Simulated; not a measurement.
Program: an electronic-structure code.

Input file:

```yaml
crystal:
  periodic: [false, false, false]
  atoms:
    - { symbol: B, position_ang: [0.008735, -0.010122, 0.01764] }
    - { symbol: C, position_ang: [-0.010909, -0.045901, 1.565074] }
    - { symbol: H, position_ang: [-0.925736, -0.517345, 2.004144] }
    - { symbol: H, position_ang: [0.891608, -0.556325, 1.965036] }
    - { symbol: H, position_ang: [-0.020943, 0.991596, 1.939034] }
    - { symbol: H, position_ang: [1.047235, -0.334276, -0.56528] }
    - { symbol: H, position_ang: [0.158735, 0.089878, 0.01764] }
basis:
  gaussian: { orbitals: def2-SVP }
hamiltonian:
  xc: b3lyp
md:
  timestep: 0.25
  n_steps: 25
  ensemble: nve
  temperature: 1500.0
  initial_velocities: maxwell_boltzmann
  seed: 901507
```

Run as:

```bash
$ dft run input.yaml --threads 1 --pin off --max-ram 2048MiB --backend cpu --events-out ev --progress --plain --runs-dir out
```

Task: What happens when this is run, and what is wrong with the input?

Result: The last atom was typed 0.18 Å from the first. The program accepted the input, but its numbers aren't properties of this system. The run went to its last step.

```
md step     0: t =     0.00 fs  T =  1500.0 K  F+E_penalty+E_count = -1589.30731469 eV  E_kin = 0.969450 eV  conserved = -1588.33786470 eV  (75 SCF iters)
md step     1: t =     0.25 fs  T = 366634.2 K  F+E_penalty+E_count = -1781.01242318 eV  E_kin = 236.955690 eV  conserved = -1544.05673287 eV  (37 SCF iters)
md step     2: t =     0.50 fs  T = 386795.6 K  F+E_penalty+E_count = -1788.52873993 eV  E_kin = 249.986014 eV  conserved = -1538.54272607 eV  (33 SCF iters)
md step     3: t =     0.75 fs  T = 386469.2 K  F+E_penalty+E_count = -1788.04631795 eV  E_kin = 249.775023 eV  conserved = -1538.27129459 eV  (29 SCF iters)
md step     4: t =     1.00 fs  T = 385299.6 K  F+E_penalty+E_count = -1787.27312202 eV  E_kin = 249.019098 eV  conserved = -1538.25402392 eV  (29 SCF iters)
md step     5: t =     1.25 fs  T = 384248.1 K  F+E_penalty+E_count = -1786.59220203 eV  E_kin = 248.339551 eV  conserved = -1538.25265113 eV  (30 SCF iters)
md step     6: t =     1.50 fs  T = 383387.4 K  F+E_penalty+E_count = -1786.03831560 eV  E_kin = 247.783276 eV  conserved = -1538.25503934 eV  (29 SCF iters)
md step     7: t =     1.75 fs  T = 382690.4 K  F+E_penalty+E_count = -1785.58982588 eV  E_kin = 247.332798 eV  conserved = -1538.25702777 eV  (26 SCF iters)
md step     8: t =     2.00 fs  T = 382125.4 K  F+E_penalty+E_count = -1785.22625725 eV  E_kin = 246.967617 eV  conserved = -1538.25864060 eV  (26 SCF iters)
md step     9: t =     2.25 fs  T = 381667.5 K  F+E_penalty+E_count = -1784.93158054 eV  E_kin = 246.671686 eV  conserved = -1538.25989443 eV  (26 SCF iters)
md step    10: t =     2.50 fs  T = 381297.0 K  F+E_penalty+E_count = -1784.69302891 eV  E_kin = 246.432260 eV  conserved = -1538.26076842 eV  (25 SCF iters)
md step    11: t =     2.75 fs  T = 380998.1 K  F+E_penalty+E_count = -1784.50055152 eV  E_kin = 246.239064 eV  conserved = -1538.26148731 eV  (26 SCF iters)
md step    12: t =     3.00 fs  T = 380755.7 K  F+E_penalty+E_count = -1784.34460752 eV  E_kin = 246.082378 eV  conserved = -1538.26222954 eV  (26 SCF iters)
md step    13: t =     3.25 fs  T = 380553.4 K  F+E_penalty+E_count = -1784.21465721 eV  E_kin = 245.951684 eV  conserved = -1538.26297286 eV  (26 SCF iters)
md step    14: t =     3.50 fs  T = 380374.1 K  F+E_penalty+E_count = -1784.09944077 eV  E_kin = 245.835777 eV  conserved = -1538.26366383 eV  (27 SCF iters)
md step    15: t =     3.75 fs  T = 380200.9 K  F+E_penalty+E_count = -1783.98807287 eV  E_kin = 245.723839 eV  conserved = -1538.26423422 eV  (27 SCF iters)
md step    16: t =     4.00 fs  T = 380019.5 K  F+E_penalty+E_count = -1783.87123912 eV  E_kin = 245.606604 eV  conserved = -1538.26463546 eV  (26 SCF iters)
md step    17: t =     4.25 fs  T = 379819.3 K  F+E_penalty+E_count = -1783.74208389 eV  E_kin = 245.477239 eV  conserved = -1538.26484489 eV  (27 SCF iters)
md step    18: t =     4.50 fs  T = 379594.2 K  F+E_penalty+E_count = -1783.59662276 eV  E_kin = 245.331748 eV  conserved = -1538.26487436 eV  (31 SCF iters)
md step    19: t =     4.75 fs  T = 379342.2 K  F+E_penalty+E_count = -1783.43363647 eV  E_kin = 245.168879 eV  conserved = -1538.26475733 eV  (31 SCF iters)
md step    20: t =     5.00 fs  T = 379065.0 K  F+E_penalty+E_count = -1783.25421815 eV  E_kin = 244.989682 eV  conserved = -1538.26453597 eV  (32 SCF iters)
md step    21: t =     5.25 fs  T = 378766.7 K  F+E_penalty+E_count = -1783.06115877 eV  E_kin = 244.796907 eV  conserved = -1538.26425213 eV  (32 SCF iters)
md step    22: t =     5.50 fs  T = 378453.3 K  F+E_penalty+E_count = -1782.85831967 eV  E_kin = 244.594379 eV  conserved = -1538.26394098 eV  (33 SCF iters)
md step    23: t =     5.75 fs  T = 378131.6 K  F+E_penalty+E_count = -1782.65008903 eV  E_kin = 244.386459 eV  conserved = -1538.26363018 eV  (34 SCF iters)
md step    24: t =     6.00 fs  T = 377808.5 K  F+E_penalty+E_count = -1782.44095339 eV  E_kin = 244.177616 eV  conserved = -1538.26333746 eV  (34 SCF iters)
md step    25: t =     6.25 fs  T = 377490.5 K  F+E_penalty+E_count = -1782.23520623 eV  E_kin = 243.972133 eV  conserved = -1538.26307286 eV  (115 SCF iters)
Total energy: -1782.23555283 eV, -65.4959485240 hartree
Atom 0 at    -0.905224    -0.690857     0.026532 Å, force     5.902283     3.225595     1.783465 eV/Å
Atom 1 at    -0.070743    -0.069007     1.580436 Å, force    -4.731023     0.304633    -0.160144 eV/Å
Atom 2 at    -0.994562    -0.420321     2.283278 Å, force     2.938214     0.578125    -0.176083 eV/Å
Atom 3 at     0.935412    -0.538798     1.578620 Å, force    -0.629224    -0.563783     0.386054 eV/Å
Atom 4 at     0.129109     1.096450     1.786836 Å, force    -0.858747    -2.213621    -0.948294 eV/Å
Atom 5 at     0.618094    -0.167493    -0.536667 Å, force    -2.615412    -1.326823    -0.885059 eV/Å
Atom 6 at    10.977293     7.279365    -0.029901 Å, force    -0.006091    -0.004125     0.000060 eV/Å
Dipole moment:    -0.549307    -0.315882     0.211682 e Å
```

The B3LYP/def2-SVP dynamics run behind this (7 atoms in its input) took 11 s (wall time) on one thread of AMD EPYC 9R45 (Zen 5), with a peak memory of 0.11 GiB. The host was shared, and the program was a development build.
